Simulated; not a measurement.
Consider the formal exchange of groups at a C–C bond: `CC=C=O` + `C#N` → `N#CC=C=O` + CH₄.

Calculated with an electronic-structure code (gas phase, PBE0-D4/def2-TZVP geometries, no zero-point term in ΔE). CCSD(T)/CBS adds triple-zeta CCSD(T) − MP2 to the extrapolated MP2 energy (def2 sets, frozen cores). This one scheme is used for every species. Functionals use def2-TZVPP.

`CC=C=O`:

```xyz
8

C     0.066    0.642   -0.729
C     0.040    0.006    0.632
C    -0.169   -1.270    0.827
O    -0.355   -2.403    0.998
H    -0.705    1.411   -0.818
H     1.034    1.112   -0.924
H    -0.108   -0.095   -1.513
H     0.197    0.597    1.527
```

`C#N`:

Cartesian coordinates in Å:
```
C 0.002 -0.025 -0.005
N -0.116 1.090 0.227
H 0.113 -1.065 -0.222
```

`N#CC=C=O`:

Cartesian coordinates in Å:
```
N 1.990 1.149 -0.532
C 1.006 0.697 -0.136
C -0.197 0.164 0.368
C -0.799 -0.851 -0.229
O -1.338 -1.730 -0.730
H -0.662 0.570 1.259
```

CH₄:

Cartesian coordinates in Å:
```
C 0.000 0.000 0.000
H -0.826 -0.479 -0.526
H 0.932 -0.507 -0.249
H -0.170 -0.060 1.075
H 0.064 1.046 -0.300
```

| level | ΔE (kcal/mol) |
| --- | --- |
| ωB97X-V | -9.3 |
| RPA@PBE/def2-TZVPP | -7.9 |
| CCSD(T)/def2-TZVPP | -8.6 |
| MP2/def2-QZVPP | -9.7 |

(1) What does CCSD(T)/CBS give? (An estimate is asked.)

Largest T1 diagnostic among the species: 0.017.

## Answers

(1) The calculation gave: -8.1 kcal/mol. The listed levels differ from it by -1.2, 0.2, -0.5, -1.6 kcal/mol.

At CCSD(T), def2-SVP lies −1.2 kcal/mol from the extrapolated value and def2-TZVPP −0.5 kcal/mol. From PBE to PBE0 (25 % exact exchange), in def2-TZVPP and without D4, ΔE moves by +0.8 kcal/mol.

CCSD(T)/CBS has its own doubt, a few kJ/mol and more with outer-core shells, so smaller differences from it don't rank the levels.

Wall-clock times of runs on species here (3 to 8 atoms): PBE0-D4/def2-TZVPP single point (4 runs), 0.25 to 1.8 s each; wB97X-V/def2-TZVPP single point (4 runs), 0.75 to 5.5 s each; MP2/def2-QZVPP single point (2 runs), 6 to 12 s each; PBE0-D4/def2-TZVP vibrational analysis (4 runs), 1.7 to 58 s each. They ran on 2 to 4 threads of Arm Neoverse V1 or Arm Neoverse V2 (where recorded). Some hosts were shared with other jobs. The program was a development build.
